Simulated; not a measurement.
Input (CCSD(T)/aug-cc-pVDZ):

Input:
```yaml
crystal:
  periodic: [false, false, false]
  atoms:
    - {symbol: B, position_ang: [-0.09204277, 0.13541101, 0.33572135]}
    - {symbol: F, position_ang: [-1.10489359, -0.74593739, -0.07901131]}
    - {symbol: F, position_ang: [0.02219153, 1.21225224, -0.55982789]}
    - {symbol: F, position_ang: [1.13383693, -0.54154318, 0.45232733]}
basis:
  gaussian:
    orbitals: aug-cc-pVDZ
total_charge: -1
magnetization: {spin_polarized: true, initial_magnetization: 1}
correlation: {method: ccsd_t, electrons: outside_noble_gas}
output: {forces: true}
```

Output:

```
Functional definition: HF
integrals: 0.16 GiB planned
857 factors; integrals over basis functions are off by at most 2.4e-4 eV
mean field: 0.31 GiB planned
mean field evaluation 1: about -8792.1634 eV, gradient 1.7e1 eV
mean field evaluation 2: about -8792.2225 eV, gradient 1.7e1 eV
mean field evaluation 4: about -8794.1290 eV, gradient 2.0e0 eV
mean field evaluation 8: about -8794.2734 eV, gradient 2.9e-1 eV
mean field evaluation 16: about -8792.1624 eV, gradient 1.7e1 eV
mean field evaluation 32: about -8791.7226 eV, gradient 3.3e0 eV
mean field evaluation 64: about -8791.3777 eV, gradient 7.2e-1 eV
mean field -8794.27750517 eV, -323.1837373398 hartree, gradient 1.8e-6 eV, S^2 0.752097; 3 other end points of the search recorded, 0 dependent functions left out
determinant -8794.27750517 eV, -323.1837373398 hartree, with singles and doubles -8813.43627722 eV, -323.8878092262 hartree
determinant -8791.73514298 eV, -323.0903072526 hartree, with singles and doubles -8810.90991594 eV, -323.7949671615 hartree
determinant -8791.06887711 eV, -323.0658224332 hartree, with singles and doubles -8810.47094968 eV, -323.7788354491 hartree
4 core orbitals not correlated
reference -8794.27750517 eV, -323.1837373398 hartree; 13, 12 occupied and 75, 76 virtual orbitals, 857 factors
densities: 1.11 GiB planned
second order -19.03757431 eV of doubles, -0.00000000 eV of singles
coupled cluster: 0.78 GiB planned
cycle   1  -19.14031307 eV  change   -4.8e-1 eV  update   4.2e-2
cycle   2  -19.20391011 eV  change   -6.4e-2 eV  update   1.0e-2
cycle   3  -19.20723881 eV  change   -3.3e-3 eV  update   6.5e-3
cycle   4  -19.20922349 eV  change   -2.0e-3 eV  update   1.4e-3
cycle   5  -19.20955126 eV  change   -3.3e-4 eV  update   7.3e-4
cycle   6  -19.20956042 eV  change   -9.2e-6 eV  update   3.3e-4
cycle   7  -19.20967718 eV  change   -1.2e-4 eV  update   1.8e-4
cycle   8  -19.20971577 eV  change   -3.9e-5 eV  update   8.1e-5
cycle   9  -19.20970891 eV  change    6.9e-6 eV  update   3.2e-5
cycle  10  -19.20970742 eV  change    1.5e-6 eV  update   1.2e-5
cycle  11  -19.20970531 eV  change    2.1e-6 eV  update   4.2e-6
cycle  12  -19.20970425 eV  change    1.1e-6 eV  update   1.6e-6
cycle  13  -19.20970423 eV  change    2.6e-8 eV  update   6.1e-7
perturbative correction -0.47248211 eV, -0.0173633972 hartree
the calculation of the forces begins
Total energy: -8813.95969151 eV, -323.9070443465 hartree
Atom 0 at    -0.092043     0.135411     0.335721 Å, force    -0.144412     0.212455     0.526735 eV/Å
Atom 1 at    -1.104894    -0.745937    -0.079011 Å, force    -0.639883    -0.512881    -0.185906 eV/Å
Atom 2 at     0.022192     1.212252    -0.559828 Å, force     0.051293     0.687963    -0.480763 eV/Å
Atom 3 at     1.133837    -0.541543     0.452327 Å, force     0.733001    -0.387538     0.139933 eV/Å
Dipole moment:     0.094971    -0.139718    -0.346400 e Å
```
